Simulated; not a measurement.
Geometry (Å), basis 6-31G*:
```xyz
5

C      0.13152     0.38672     0.01599
C      1.26716    -0.26935    -0.00653
F     -1.14693    -0.29258    -0.01566
H     -0.14656     1.44554     0.05762
H      2.07682     0.48345     0.02649
```

Output of a run of the program:

```
Functional definition: HF
integrals: 0.02 GiB planned
479 factors; integrals over basis functions are off by at most 9.2e-4 eV
mean field: 0.08 GiB planned
mean field evaluation 1: about -4791.5679 eV, gradient 3.4e1 eV
mean field evaluation 2: about -4791.5757 eV, gradient 3.4e1 eV
mean field evaluation 4: about -4794.6964 eV, gradient 2.8e0 eV
mean field evaluation 8: about -4794.7688 eV, gradient 1.9e-1 eV
mean field evaluation 16: about -4794.7500 eV, gradient 1.0e0 eV
mean field -4794.76896677 eV, -176.2045095175 hartree, gradient 8.3e-6 eV, S^2 0.000000; 0 other end points of the search recorded, 0 dependent functions left out
3 core orbitals not correlated
reference -4794.76896677 eV, -176.2045095175 hartree; 9, 9 occupied and 37, 37 virtual orbitals, 479 factors
second order -11.60465621 eV of doubles, -0.00000000 eV of singles
coupled cluster: 0.08 GiB planned
cycle   1  -11.76300964 eV  change   -1.6e-1 eV  update   9.1e-2
cycle   2  -12.10123000 eV  change   -3.4e-1 eV  update   2.8e-2
cycle   3  -12.19090841 eV  change   -9.0e-2 eV  update   1.6e-2
cycle   4  -12.19144129 eV  change   -5.3e-4 eV  update   5.2e-3
cycle   5  -12.18871239 eV  change    2.7e-3 eV  update   2.5e-3
cycle   6  -12.18872734 eV  change   -1.5e-5 eV  update   8.1e-4
cycle   7  -12.18845719 eV  change    2.7e-4 eV  update   2.7e-4
cycle   8  -12.18842393 eV  change    3.3e-5 eV  update   1.0e-4
cycle   9  -12.18846402 eV  change   -4.0e-5 eV  update   3.4e-5
cycle  10  -12.18846495 eV  change   -9.3e-7 eV  update   1.2e-5
perturbative correction -0.38113484 eV, -0.0140064469 hartree
Total energy: -4807.33856656 eV, -176.6664337898 hartree
```

Problem. Write an input that produces this run.

Solution. One answer among several that fit: 
Input:
```yaml
crystal:
  periodic: [false, false, false]
  atoms:
    - {symbol: C, position_ang: [0.13152232, 0.38672480, 0.01599482]}
    - {symbol: C, position_ang: [1.26715633, -0.26934746, -0.00652910]}
    - {symbol: F, position_ang: [-1.14692546, -0.29258346, -0.01565564]}
    - {symbol: H, position_ang: [-0.14655768, 1.44553984, 0.05762139]}
    - {symbol: H, position_ang: [2.07681501, 0.48344726, 0.02648506]}
basis:
  gaussian:
    orbitals: 6-31G*
total_charge: -1
magnetization: {spin_polarized: false}
correlation: {method: ccsd_t, electrons: outside_noble_gas}
```
